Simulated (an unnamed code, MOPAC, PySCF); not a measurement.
Dimer: H2O (SMILES O) (first 3 atoms) with CH4O (SMILES CO); geometry from B3LYP-D3(BJ)/def2-TZVP.
(charge 0, multiplicity 1):
```xyz
9

O     -0.1137     0.0485    -0.3098
H      0.6602    -0.1621    -0.8404
H      0.0978    -0.2565     0.5888
C      0.2217     0.7587     3.0488
O      0.3546    -0.5306     2.4459
H     -0.7659     1.1899     2.8655
H      0.9703     1.3973     2.5849
H      0.4095     0.7150     4.1250
H     -0.3114    -1.1200     2.8145
```

Counterpoise-corrected where a basis set is named; no monomer relaxation.

Cores are frozen in the correlated methods. CBS: X⁻³ extrapolation of the correlation energy, Hartree–Fock from the larger set. The state that AM1 reach isn't checked.

Programs: the unnamed code with Gaussian orbitals; MOPAC for AM1 (differences of heats of formation); PySCF for the dispersion terms.

The comparison value is -5.78 kcal/mol (MP2/CBS(aug-cc-pVTZ, aug-cc-pVQZ) + ΔCCSD(T)/aug-cc-pVTZ). It is a level with limits of its own, not the exact answer.

**Question.** Order these levels by how close they come to the comparison value for the interaction energy, closest first: BHLYP/def2-TZVPPD, B3LYP/def2-TZVPPD, HF/aug-cc-pVDZ, r2SCAN-D3(BJ)/def2-TZVPPD, AM1. Give each level's value less the comparison value.

**Answer.** r2SCAN-D3(BJ)/def2-TZVPPD (-0.22 kcal/mol), BHLYP/def2-TZVPPD (0.41 kcal/mol), B3LYP/def2-TZVPPD (0.98 kcal/mol), HF/aug-cc-pVDZ (2.06 kcal/mol), AM1 (3.78 kcal/mol)
